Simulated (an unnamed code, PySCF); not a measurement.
Dimer: H2O (SMILES O) (first 3 atoms) with C2H4 (SMILES C=C); geometry from B3LYP-D3(BJ)/def2-TZVP.
(charge 0, multiplicity 1):
```xyz
9

O      0.1368     0.0734    -0.5066
H     -0.6768     0.5221    -0.7576
H      0.1165     0.0402     0.4589
C     -0.3149    -0.5844     2.8146
C      0.3134     0.5830     2.8648
H     -1.3944    -0.6533     2.8764
H      0.2248    -1.5182     2.7135
H      1.3930     0.6522     2.8070
H     -0.2267     1.5163     2.9696
```

Monomers are frozen at their geometry in the pair; levels with a basis set take the counterpoise correction.

Frozen-core correlation. CBS(a, b) extrapolates the correlation energy as X⁻³ and adds the Hartree–Fock energy of set b.

Run with the unnamed code; PySCF for the dispersion terms. Each number belongs to the level named beside it.

The comparison value is -2.44 kcal/mol (MP2/CBS(aug-cc-pVTZ, aug-cc-pVQZ) + ΔCCSD(T)/aug-cc-pVDZ). It is a level with limits of its own, not the exact answer.

### Question
Order these levels by how close they come to the comparison value for the interaction energy, closest first: PBE-D4/def2-TZVPPD, B97M-V/def2-TZVPPD, SVWN5/def2-TZVPPD. Give each level's value less the comparison value.

### Answer
B97M-V/def2-TZVPPD (-0.08 kcal/mol), PBE-D4/def2-TZVPPD (-0.58 kcal/mol), SVWN5/def2-TZVPPD (-2.06 kcal/mol)
